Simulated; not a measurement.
System: cyclopropene, C3H4, net charge 0, singlet state. SMILES: C1=CC1
Structure (B3LYP-D3(BJ)/def2-TZVP minimum search):
```xyz
7

C     -0.0054     0.0051     0.8609
C     -0.0002    -0.6463    -0.4958
C      0.0065     0.6404    -0.5035
H      0.9023     0.0040     1.4624
H     -0.9206     0.0134     1.4509
H     -0.0016    -1.5779    -1.0322
H      0.0147     1.5655    -1.0509
```
Charge 0, spin multiplicity 1.

Wanted: atomisation energy, in kcal/mol. Terms: atomisation electronic, to ground-state atoms; spin-orbit terms left out; no dispersion term unless named; frozen cores in correlated levels; 6-311+G** with 5d; UHF or UKS for open shells; non-relativistic. CBS marks a two-point X^-3 extrapolation of the correlation energy; Hartree-Fock from the larger set. [CCSD(T)-MP2]/basis is that difference in the basis named. Ab initio and DFT rows: single points at B3LYP-D3(BJ) geometries.

| species | coefficient | E at B3LYP/6-311+G**, Eh | E at B3LYP/def2-TZVPD, Eh |
|---|---|---|---|
| C1=CC1 | -1 | -116.65426 | -116.66760 |
| C atom | +3 | -37.85727 | -37.85953 |
| H atom | +4 | -0.50216 | -0.50215 |

Coupled cluster is a level with limits of its own, used here on species with T1 under 0.025 (0.045 for open shells) and stable references: RI-MP2/CBS(aug-cc-pVTZ,aug-cc-pVQZ)+[CCSD(T)-MP2]/aug-cc-pVTZ. Value to compare with, RI-MP2/CBS(aug-cc-pVTZ,aug-cc-pVQZ)+[CCSD(T)-MP2]/aug-cc-pVTZ: 679.7 kcal/mol. 1 Eh = 627.5095 kcal/mol.

Task: Compute it at each level from the table, and compare with RI-MP2/CBS(aug-cc-pVTZ,aug-cc-pVQZ)+[CCSD(T)-MP2]/aug-cc-pVTZ.

Result: 
- B3LYP/6-311+G**: the sum of coefficient times E is 1.07381 Eh, or 673.83 kcal/mol. Result: 673.8 kcal/mol. Its difference against RI-MP2/CBS(aug-cc-pVTZ,aug-cc-pVQZ)+[CCSD(T)-MP2]/aug-cc-pVTZ is -5.9 kcal/mol.
- B3LYP/def2-TZVPD: the sum of coefficient times E is 1.08041 Eh, or 677.97 kcal/mol. Result: 678.0 kcal/mol. Its difference against RI-MP2/CBS(aug-cc-pVTZ,aug-cc-pVQZ)+[CCSD(T)-MP2]/aug-cc-pVTZ is -1.7 kcal/mol.
